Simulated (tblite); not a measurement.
Compound: C4H10S (charge +1 and doublet state).
Numbering: `[CH3:1][CH2:2][S+:3][CH2:4][CH3:5]` (hydrogens: H6, H7, H8 on C1; H9, H10 on C2; H11, H12 on C4; H13, H14, H15 on C5)

Computed with GFN2-xTB (tblite), gas phase: L-BFGS steps from a force-field or distance-geometry start until the largest atomic force falls under 0.01 eV/Å.

Step 35: E = -446.9621 eV
```
atom  x, y, z in Å  |  force x, y, z in eV/Å
C1      2.4621   -0.5024    0.2686   -0.032   0.007  -0.026
C2      1.4425    0.5686   -0.1185    0.058  -0.034   0.010
S3      0.0178   -0.1871   -0.9252   -0.003   0.018  -0.055
C4     -1.2694   -0.1862    0.3330   -0.028   0.030  -0.025
C5     -2.6274    0.1725   -0.2474    0.036  -0.018  -0.005
H6      3.3882   -0.0187    0.5769   -0.076  -0.014   0.003
H7      2.0873   -1.1100    1.0903    0.039   0.010  -0.042
H8      2.6861   -1.1470   -0.5784    0.040  -0.026   0.035
H9      1.1242    1.1558    0.7400   -0.003   0.021  -0.003
H10     1.8825    1.2207   -0.8766    0.014   0.026   0.016
H11    -0.9846    0.4728    1.1515   -0.008  -0.011   0.050
H12    -1.3053   -1.2185    0.6980    0.007  -0.020   0.055
H13    -3.3970   -0.0192    0.4967    0.006   0.041  -0.015
H14    -2.8573   -0.4183   -1.1305   -0.010  -0.019  -0.010
H15    -2.6540    1.2249   -0.5228   -0.038  -0.009   0.013
```

Step 36: E = -446.9629 eV
```
atom  x, y, z in Å  |  force x, y, z in eV/Å
C1      2.4609   -0.5045    0.2688   -0.022   0.008  -0.029
C2      1.4451    0.5676   -0.1185    0.008  -0.010  -0.011
S3      0.0185   -0.1826   -0.9278   -0.032   0.012  -0.035
C4     -1.2696   -0.1820    0.3323    0.008   0.012  -0.020
C5     -2.6290    0.1721   -0.2465    0.042  -0.027  -0.002
H6      3.3813   -0.0195    0.5895   -0.052  -0.017   0.017
H7      2.0797   -1.1203    1.0809    0.042   0.003  -0.034
H8      2.6961   -1.1389   -0.5826    0.036  -0.040   0.033
H9      1.1246    1.1568    0.7379    0.008   0.016   0.004
H10     1.8862    1.2182   -0.8770    0.022   0.035   0.016
H11    -0.9832    0.4777    1.1506   -0.019  -0.019   0.029
H12    -1.3026   -1.2147    0.6991    0.011   0.002   0.044
H13    -3.3952   -0.0187    0.5021    0.007   0.059  -0.028
H14    -2.8604   -0.4262   -1.1247   -0.008  -0.003  -0.005
H15    -2.6568    1.2232   -0.5286   -0.050  -0.031   0.021
```

Step 37: E = -446.9637 eV
```
atom  x, y, z in Å  |  force x, y, z in eV/Å
C1      2.4594   -0.5064    0.2682   -0.004   0.000  -0.024
C2      1.4477    0.5668   -0.1186   -0.048   0.021  -0.036
S3      0.0188   -0.1784   -0.9308   -0.050   0.012  -0.007
C4     -1.2695   -0.1782    0.3314    0.044  -0.013  -0.004
C5     -2.6300    0.1710   -0.2458    0.030  -0.026  -0.001
H6      3.3739   -0.0208    0.6020   -0.019  -0.011   0.027
H7      2.0732   -1.1300    1.0711    0.032  -0.009  -0.019
H8      2.7061   -1.1321   -0.5860    0.030  -0.047   0.025
H9      1.1251    1.1581    0.7360    0.018   0.003   0.005
H10     1.8899    1.2167   -0.8769    0.026   0.038   0.016
H11    -0.9822    0.4821    1.1501   -0.028  -0.025   0.003
H12    -1.2996   -1.2111    0.7011    0.016   0.028   0.027
H13    -3.3932   -0.0170    0.5067    0.006   0.062  -0.033
H14    -2.8637   -0.4336   -1.1195   -0.003   0.009   0.001
H15    -2.6604    1.2208   -0.5335   -0.050  -0.042   0.020
```

Step 38: E = -446.9647 eV
```
atom  x, y, z in Å  |  force x, y, z in eV/Å
C1      2.4572   -0.5087    0.2671    0.019  -0.015  -0.014
C2      1.4499    0.5663   -0.1195   -0.093   0.048  -0.057
S3      0.0187   -0.1735   -0.9352   -0.053   0.018   0.021
C4     -1.2682   -0.1733    0.3298    0.065  -0.039   0.017
C5     -2.6305    0.1689   -0.2448    0.005  -0.017  -0.003
H6      3.3638   -0.0233    0.6203    0.008  -0.005   0.029
H7      2.0643   -1.1435    1.0573    0.018  -0.017  -0.007
H8      2.7199   -1.1233   -0.5903    0.020  -0.044   0.021
H9      1.1260    1.1598    0.7338    0.027  -0.016   0.000
H10     1.8950    1.2158   -0.8766    0.026   0.038   0.014
H11    -0.9810    0.4883    1.1483   -0.032  -0.026  -0.022
H12    -1.2949   -1.2056    0.7045    0.022   0.048   0.008
H13    -3.3900   -0.0133    0.5127    0.000   0.053  -0.028
H14    -2.8686   -0.4432   -1.1124    0.006   0.018   0.008
H15    -2.6660    1.2166   -0.5394   -0.040  -0.044   0.012
```

Question: Estimate the geometry and energy of step 39. (The exact step hangs on the optimiser's Hessian estimate; all steps are aligned on step 38, rigid shifts and turns removed.)

Answer: E = -446.9660 eV, largest force 0.132 eV/Å
```
atom  x, y, z in Å  |  force x, y, z in eV/Å
C1      2.4543   -0.5120    0.2655    0.040  -0.026   0.000
C2      1.4513    0.5663   -0.1219   -0.100   0.057  -0.064
S3      0.0176   -0.1666   -0.9411   -0.040   0.027   0.040
C4     -1.2653   -0.1672    0.3276    0.059  -0.053   0.035
C5     -2.6307    0.1655   -0.2433   -0.027  -0.004  -0.004
H6      3.3499   -0.0269    0.6463    0.019  -0.007   0.019
H7      2.0521   -1.1624    1.0378    0.004  -0.014  -0.005
H8      2.7391   -1.1116   -0.5960    0.006  -0.027   0.029
H9      1.1275    1.1615    0.7309    0.029  -0.036  -0.007
H10     1.9023    1.2154   -0.8759    0.017   0.035   0.010
H11    -0.9797    0.4969    1.1452   -0.028  -0.016  -0.040
H12    -1.2880   -1.1973    0.7095    0.030   0.047  -0.009
H13    -3.3855   -0.0073    0.5206   -0.009   0.031  -0.014
H14    -2.8750   -0.4563   -1.1024    0.018   0.021   0.012
H15    -2.6743    1.2100   -0.5473   -0.018  -0.035  -0.001
```

The energy changes by -0.0012 eV. The first-order estimate −F·Δx gives -0.0017 eV and the mean of the old and new forces, exact on a quadratic surface, -0.0012 eV. The step makes an angle of 82° with the force vector and moves no atom by more than 0.030 Å.

The cost below is that of the whole relaxation. On Arm Neoverse V2, one thread, no GPU, shared host with 192 logical CPUs at a one-minute load of 80, this took 0.39 s wall.
